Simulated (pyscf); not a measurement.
Elimination: H₂B–CH₂–CH₃ (SMILES BCC) -> H₂B–CH=CH₂ (SMILES BC=C) + H₂ (SMILES [H][H])

Gas phase, singlet surface, charge 0. Bonds broken: C1–H4, C2–H7. Bonds formed: H4–H7. PySCF, gas phase, ωB97X-D3(BJ)/def2-SVP geometries.

Transition state (Å):

```xyz
10

C     -0.7302     0.8655    -0.1926
C     -0.0973    -0.4528     0.0273
B     -0.5758    -1.3510     1.1049
H     -1.7986     0.9250    -1.1364
H     -0.1787     1.6351    -0.7491
H     -1.3555     1.2453     0.6239
H     -1.4007     0.0876    -0.9116
H      0.7146    -0.6792    -0.6727
H     -1.5324    -1.0159     1.7898
H     -0.0389    -2.4149     1.3377
```

One imaginary mode, 1707i cm⁻¹; descent along it reached the two sides named.

```
bond   change  reactant side (Å)  saddle  product side
-----  ------  -----------------  ------  ------------
C1–H4  breaks              1.102   1.427           4.0
C2–H7  breaks              1.105   1.695           3.2
H4–H7   forms              2.548   0.954         0.761
```

Electronic energies relative to the reactant's lowest minimum found (kcal/mol):

```csv
level,barrier,reaction energy,reverse barrier
ωB97X-D3(BJ)/def2-TZVP,96.6,+36.2,60.4
PBE/def2-TZVP,83.9,+33.6,50.4
r²SCAN/def2-TZVP,88.4,+34.6,53.8
B3LYP-D3(BJ)/def2-TZVP,91.1,+31.7,59.4
PBE0-D3(BJ)/def2-TZVP,90.1,+37.5,52.6
M06-2X/def2-TZVP,94.2,+34.0,60.1
ωB97M-D3(BJ)/def2-TZVP,93.8,+34.5,59.3
HF/def2-TZVP,108.9,+31.9,76.9
```

With ωB97M-D3(BJ)/def2-TZVP energies and thermal terms (ideal gas, 1 atm, RRHO with modes under 100 cm⁻¹ raised to 100, one conformer, R ln 2 for chiral ones without a mode under 150 cm⁻¹), in kcal/mol:

| T (K) | ΔH‡ | ΔG‡ | ΔH | ΔG |
|---|---|---|---|---|
| 298 | 89.3 | 89.8 | +28.6 | +20.6 |
| 600 | 89.1 | 90.5 | +29.5 | +12.1 |
| 900 | 89.0 | 91.2 | +29.7 | +3.4 |
| 1200 | 88.9 | 91.9 | +29.5 | -5.4 |

At the saddle there is also a short C–H contact that neither side keeps. The reactant also rearranges into itself, the boron moving to the other carbon while that carbon gives a hydrogen to boron and boron gives another to the carbon it leaves, over a much lower barrier (+22.8 kcal/mol at ωB97M-D3(BJ)/def2-TZVP, against +93.8 kcal/mol here); that step gives no new product. H₂B–CH₂–CH₃ lies 15.0 kcal/mol over its isomer H₃C–BH–CH₃ (electronic energy, ωB97M-D3(BJ)/def2-TZVP). This is the saddle that the search found; another between the same sides may lie lower.
